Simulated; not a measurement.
## Molecular dynamics of C2H7B

The input (input.yaml):

```yaml
crystal:
  periodic: [false, false, false]
  atoms:
    - { symbol: B, position_ang: [-0.05729, -0.106275, 0.038353] }
    - { symbol: C, position_ang: [-0.013621, 0.032821, 1.593958] }
    - { symbol: H, position_ang: [-0.990087, -0.018475, 2.101561] }
    - { symbol: H, position_ang: [0.704542, -0.641594, 2.08793] }
    - { symbol: H, position_ang: [0.385542, 1.053537, 1.778842] }
    - { symbol: H, position_ang: [0.982722, -0.334554, -0.549359] }
    - { symbol: C, position_ang: [-1.368189, 0.031026, -0.800388] }
    - { symbol: H, position_ang: [-1.669612, -1.014277, -1.02879] }
    - { symbol: H, position_ang: [-2.219328, 0.493496, -0.275509] }
    - { symbol: H, position_ang: [-1.229279, 0.504296, -1.785798] }
basis:
  gaussian: { orbitals: cc-pVDZ }
hamiltonian:
  xc: r2scan
md:
  timestep: 0.5
  n_steps: 150
  ensemble: nvt_langevin
  temperature: 3000.0
  initial_velocities: maxwell_boltzmann
  seed: 284410
  friction: 0.02
```

Command:

```bash
$ dft run input.yaml --threads 1 --pin off --max-ram 2048MiB --backend cpu --events-out ev --progress --plain --runs-dir out
```

It starts from a relaxed structure.

Output, in part (one step line in 2, the closing report, with atoms numbered from 0):

```
md step     0: t =     0.00 fs  T =  2700.0 K  F+E_penalty+E_count = -2862.59746900 eV  E_kin = 3.490020 eV  (25 SCF iters)
md step     2: t =     1.00 fs  T =  2248.1 K  F+E_penalty+E_count = -2862.03411266 eV  E_kin = 2.905896 eV  (27 SCF iters)
md step     4: t =     2.00 fs  T =  1601.7 K  F+E_penalty+E_count = -2861.14775451 eV  E_kin = 2.070311 eV  (27 SCF iters)
md step     6: t =     3.00 fs  T =  1606.9 K  F+E_penalty+E_count = -2861.10980890 eV  E_kin = 2.077054 eV  (27 SCF iters)
md step     8: t =     4.00 fs  T =  1839.0 K  F+E_penalty+E_count = -2861.14343420 eV  E_kin = 2.377110 eV  (28 SCF iters)
md step    10: t =     5.00 fs  T =  1863.9 K  F+E_penalty+E_count = -2860.70846884 eV  E_kin = 2.409250 eV  (28 SCF iters)
md step    12: t =     6.00 fs  T =  1686.6 K  F+E_penalty+E_count = -2860.19937989 eV  E_kin = 2.180056 eV  (28 SCF iters)
md step    14: t =     7.00 fs  T =  1314.3 K  F+E_penalty+E_count = -2859.87469513 eV  E_kin = 1.698884 eV  (30 SCF iters)
md step    16: t =     8.00 fs  T =  1491.6 K  F+E_penalty+E_count = -2859.75708284 eV  E_kin = 1.928002 eV  (29 SCF iters)
md step    18: t =     9.00 fs  T =  1395.9 K  F+E_penalty+E_count = -2859.61192205 eV  E_kin = 1.804316 eV  (30 SCF iters)
md step    20: t =    10.00 fs  T =  1357.3 K  F+E_penalty+E_count = -2859.61516998 eV  E_kin = 1.754449 eV  (29 SCF iters)
md step    22: t =    11.00 fs  T =  1770.5 K  F+E_penalty+E_count = -2860.19014841 eV  E_kin = 2.288513 eV  (30 SCF iters)
md step    24: t =    12.00 fs  T =  2574.2 K  F+E_penalty+E_count = -2860.98539642 eV  E_kin = 3.327391 eV  (30 SCF iters)
md step    26: t =    13.00 fs  T =  2376.5 K  F+E_penalty+E_count = -2861.11340440 eV  E_kin = 3.071865 eV  (30 SCF iters)
md step    28: t =    14.00 fs  T =  1943.3 K  F+E_penalty+E_count = -2860.77398028 eV  E_kin = 2.511888 eV  (30 SCF iters)
md step    30: t =    15.00 fs  T =  1833.1 K  F+E_penalty+E_count = -2860.62146720 eV  E_kin = 2.369402 eV  (30 SCF iters)
md step    32: t =    16.00 fs  T =  1840.5 K  F+E_penalty+E_count = -2860.55679701 eV  E_kin = 2.379092 eV  (29 SCF iters)
md step    34: t =    17.00 fs  T =  1828.0 K  F+E_penalty+E_count = -2860.47481799 eV  E_kin = 2.362888 eV  (30 SCF iters)
md step    36: t =    18.00 fs  T =  1850.0 K  F+E_penalty+E_count = -2860.35438650 eV  E_kin = 2.391303 eV  (28 SCF iters)
md step    38: t =    19.00 fs  T =  1874.8 K  F+E_penalty+E_count = -2860.22363817 eV  E_kin = 2.423380 eV  (29 SCF iters)
md step    40: t =    20.00 fs  T =  1876.6 K  F+E_penalty+E_count = -2860.20172768 eV  E_kin = 2.425703 eV  (29 SCF iters)
md step    42: t =    21.00 fs  T =  1882.6 K  F+E_penalty+E_count = -2860.19308984 eV  E_kin = 2.433488 eV  (29 SCF iters)
md step    44: t =    22.00 fs  T =  1717.7 K  F+E_penalty+E_count = -2860.10297032 eV  E_kin = 2.220235 eV  (30 SCF iters)
md step    46: t =    23.00 fs  T =  1674.4 K  F+E_penalty+E_count = -2860.06972715 eV  E_kin = 2.164344 eV  (30 SCF iters)
md step    48: t =    24.00 fs  T =  1865.2 K  F+E_penalty+E_count = -2860.37286268 eV  E_kin = 2.411015 eV  (30 SCF iters)
md step    50: t =    25.00 fs  T =  2607.7 K  F+E_penalty+E_count = -2860.98250440 eV  E_kin = 3.370670 eV  (28 SCF iters)
md step    52: t =    26.00 fs  T =  3097.1 K  F+E_penalty+E_count = -2861.36832660 eV  E_kin = 4.003376 eV  (28 SCF iters)
md step    54: t =    27.00 fs  T =  2899.3 K  F+E_penalty+E_count = -2861.12286046 eV  E_kin = 3.747638 eV  (28 SCF iters)
md step    56: t =    28.00 fs  T =  2511.8 K  F+E_penalty+E_count = -2860.64224916 eV  E_kin = 3.246745 eV  (27 SCF iters)
md step    58: t =    29.00 fs  T =  2804.8 K  F+E_penalty+E_count = -2860.46856807 eV  E_kin = 3.625510 eV  (29 SCF iters)
md step    60: t =    30.00 fs  T =  2735.4 K  F+E_penalty+E_count = -2860.60020197 eV  E_kin = 3.535795 eV  (28 SCF iters)
md step    62: t =    31.00 fs  T =  2671.8 K  F+E_penalty+E_count = -2860.62177458 eV  E_kin = 3.453610 eV  (28 SCF iters)
md step    64: t =    32.00 fs  T =  2329.2 K  F+E_penalty+E_count = -2860.30739326 eV  E_kin = 3.010745 eV  (30 SCF iters)
md step    66: t =    33.00 fs  T =  1985.3 K  F+E_penalty+E_count = -2859.83772635 eV  E_kin = 2.566202 eV  (30 SCF iters)
md step    68: t =    34.00 fs  T =  1898.1 K  F+E_penalty+E_count = -2859.64531878 eV  E_kin = 2.453439 eV  (29 SCF iters)
md step    70: t =    35.00 fs  T =  2060.8 K  F+E_penalty+E_count = -2859.83960228 eV  E_kin = 2.663761 eV  (30 SCF iters)
md step    72: t =    36.00 fs  T =  2257.3 K  F+E_penalty+E_count = -2860.07892189 eV  E_kin = 2.917850 eV  (28 SCF iters)
md step    74: t =    37.00 fs  T =  2571.0 K  F+E_penalty+E_count = -2860.15153178 eV  E_kin = 3.323322 eV  (28 SCF iters)
md step    76: t =    38.00 fs  T =  2546.6 K  F+E_penalty+E_count = -2859.98383566 eV  E_kin = 3.291753 eV  (28 SCF iters)
md step    78: t =    39.00 fs  T =  2449.5 K  F+E_penalty+E_count = -2859.81982170 eV  E_kin = 3.166246 eV  (28 SCF iters)
md step    80: t =    40.00 fs  T =  2621.9 K  F+E_penalty+E_count = -2860.09369998 eV  E_kin = 3.389121 eV  (28 SCF iters)
md step    82: t =    41.00 fs  T =  2974.3 K  F+E_penalty+E_count = -2860.32352271 eV  E_kin = 3.844620 eV  (28 SCF iters)
md step    84: t =    42.00 fs  T =  2692.3 K  F+E_penalty+E_count = -2859.96289152 eV  E_kin = 3.480088 eV  (30 SCF iters)
md step    86: t =    43.00 fs  T =  2235.4 K  F+E_penalty+E_count = -2859.24902314 eV  E_kin = 2.889527 eV  (31 SCF iters)
md step    88: t =    44.00 fs  T =  1804.6 K  F+E_penalty+E_count = -2858.57008026 eV  E_kin = 2.332603 eV  (29 SCF iters)
md step    90: t =    45.00 fs  T =  1557.5 K  F+E_penalty+E_count = -2858.28212718 eV  E_kin = 2.013179 eV  (28 SCF iters)
md step    92: t =    46.00 fs  T =  1724.7 K  F+E_penalty+E_count = -2858.35115570 eV  E_kin = 2.229334 eV  (30 SCF iters)
md step    94: t =    47.00 fs  T =  2191.8 K  F+E_penalty+E_count = -2858.87313690 eV  E_kin = 2.833177 eV  (29 SCF iters)
md step    96: t =    48.00 fs  T =  2792.0 K  F+E_penalty+E_count = -2859.50734556 eV  E_kin = 3.608913 eV  (30 SCF iters)
md step    98: t =    49.00 fs  T =  2892.3 K  F+E_penalty+E_count = -2859.95987406 eV  E_kin = 3.738636 eV  (28 SCF iters)
md step   100: t =    50.00 fs  T =  2861.4 K  F+E_penalty+E_count = -2859.81958973 eV  E_kin = 3.698606 eV  (28 SCF iters)
md step   102: t =    51.00 fs  T =  2382.8 K  F+E_penalty+E_count = -2859.32773647 eV  E_kin = 3.080064 eV  (28 SCF iters)
md step   104: t =    52.00 fs  T =  2372.7 K  F+E_penalty+E_count = -2859.43510143 eV  E_kin = 3.066982 eV  (29 SCF iters)
md step   106: t =    53.00 fs  T =  2572.9 K  F+E_penalty+E_count = -2859.75045628 eV  E_kin = 3.325762 eV  (28 SCF iters)
md step   108: t =    54.00 fs  T =  2397.2 K  F+E_penalty+E_count = -2859.44342078 eV  E_kin = 3.098604 eV  (28 SCF iters)
md step   110: t =    55.00 fs  T =  1786.6 K  F+E_penalty+E_count = -2858.80215809 eV  E_kin = 2.309376 eV  (29 SCF iters)
md step   112: t =    56.00 fs  T =  1699.6 K  F+E_penalty+E_count = -2858.28414961 eV  E_kin = 2.196953 eV  (28 SCF iters)
md step   114: t =    57.00 fs  T =  1341.5 K  F+E_penalty+E_count = -2858.04684340 eV  E_kin = 1.733999 eV  (31 SCF iters)
md step   116: t =    58.00 fs  T =  1486.5 K  F+E_penalty+E_count = -2858.10489810 eV  E_kin = 1.921500 eV  (32 SCF iters)
md step   118: t =    59.00 fs  T =  1682.3 K  F+E_penalty+E_count = -2858.29196629 eV  E_kin = 2.174542 eV  (30 SCF iters)
md step   120: t =    60.00 fs  T =  1987.9 K  F+E_penalty+E_count = -2858.44427214 eV  E_kin = 2.569608 eV  (30 SCF iters)
md step   122: t =    61.00 fs  T =  1876.6 K  F+E_penalty+E_count = -2858.73600501 eV  E_kin = 2.425719 eV  (28 SCF iters)
md step   124: t =    62.00 fs  T =  2377.5 K  F+E_penalty+E_count = -2859.37729070 eV  E_kin = 3.073213 eV  (28 SCF iters)
md step   126: t =    63.00 fs  T =  3115.8 K  F+E_penalty+E_count = -2860.16522007 eV  E_kin = 4.027427 eV  (28 SCF iters)
md step   128: t =    64.00 fs  T =  3347.3 K  F+E_penalty+E_count = -2860.18524572 eV  E_kin = 4.326746 eV  (28 SCF iters)
md step   130: t =    65.00 fs  T =  2727.7 K  F+E_penalty+E_count = -2859.59632959 eV  E_kin = 3.525877 eV  (28 SCF iters)
md step   132: t =    66.00 fs  T =  2836.1 K  F+E_penalty+E_count = -2859.79240682 eV  E_kin = 3.665881 eV  (28 SCF iters)
md step   134: t =    67.00 fs  T =  2830.0 K  F+E_penalty+E_count = -2860.14993332 eV  E_kin = 3.658075 eV  (29 SCF iters)
md step   136: t =    68.00 fs  T =  2815.5 K  F+E_penalty+E_count = -2860.11152163 eV  E_kin = 3.639372 eV  (28 SCF iters)
md step   138: t =    69.00 fs  T =  2769.6 K  F+E_penalty+E_count = -2859.98801991 eV  E_kin = 3.580048 eV  (29 SCF iters)
md step   140: t =    70.00 fs  T =  2404.0 K  F+E_penalty+E_count = -2859.93485590 eV  E_kin = 3.107426 eV  (28 SCF iters)
md step   142: t =    71.00 fs  T =  2258.4 K  F+E_penalty+E_count = -2859.87176135 eV  E_kin = 2.919216 eV  (28 SCF iters)
md step   144: t =    72.00 fs  T =  2183.0 K  F+E_penalty+E_count = -2859.61020440 eV  E_kin = 2.821730 eV  (28 SCF iters)
md step   146: t =    73.00 fs  T =  1663.2 K  F+E_penalty+E_count = -2859.26444891 eV  E_kin = 2.149889 eV  (28 SCF iters)
md step   148: t =    74.00 fs  T =  1810.1 K  F+E_penalty+E_count = -2859.24207127 eV  E_kin = 2.339696 eV  (29 SCF iters)
md step   150: t =    75.00 fs  T =  2309.1 K  F+E_penalty+E_count = -2859.63669493 eV  E_kin = 2.984737 eV  (27 SCF iters)
Total energy: -2859.63670449 eV, -105.0897105586 hartree
Atom 0 at    -0.241601     0.370520     0.162325 Å, force     1.304100    -2.444388    -4.245192 eV/Å
Atom 1 at    -0.060450     0.303456     1.657500 Å, force    -2.657219     1.757271    -0.455345 eV/Å
Atom 2 at    -0.857543     0.878867     2.208143 Å, force     1.004170     0.967428    -0.368264 eV/Å
Atom 3 at     0.025851    -0.337842     2.465007 Å, force    -0.636008    -3.697293     1.126716 eV/Å
Atom 4 at     0.971321     0.439726     1.798647 Å, force     2.179697     2.243550     0.285310 eV/Å
Atom 5 at     0.748889     0.010232    -0.642751 Å, force    -0.669985     0.541210     1.546353 eV/Å
Atom 6 at    -1.491937     0.601732    -0.831876 Å, force    -0.136324    -0.806707    -0.325852 eV/Å
Atom 7 at    -2.232662     0.982471    -0.107286 Å, force    -1.498732    -1.243128    -0.234868 eV/Å
Atom 8 at    -1.553070     1.519443    -1.492468 Å, force     0.972844    -1.054148    -0.126783 eV/Å
Atom 9 at    -1.655556    -0.546918    -1.613219 Å, force     0.137457     3.736204     2.797927 eV/Å
Dipole moment:    -0.065458     0.065645     0.291316 e Å
```

All steps were run. The mean temperature of the second half is 22 % below the set value. A run of 0.075 ps of so small a system gives no equilibrium averages. The orbitals stay closed-shell, which can raise the energy where a bond breaks towards radicals; this wasn't checked here.

Parted: C7–H10 1.10 → 1.40 Å. It ends as C2H6B + H. Pairs count as bonded within 1.25 times the sum of covalent radii (0.12 Å more for H–H).

Last frame:

```xyz
10
Properties=species:S:1:pos:R:3
B -0.242 0.370 0.162
C -0.060 0.303 1.657
H -0.858 0.879 2.208
H 0.026 -0.338 2.465
H 0.971 0.440 1.799
H 0.749 0.010 -0.643
C -1.492 0.602 -0.832
H -2.233 0.983 -0.107
H -1.553 1.519 -1.492
H -1.656 -0.547 -1.613
```

Run time: 2.8 min on 1 thread of AMD EPYC 9R45 96-Core Processor (Zen 5), with other jobs on the host, peak memory 0.14 GiB.
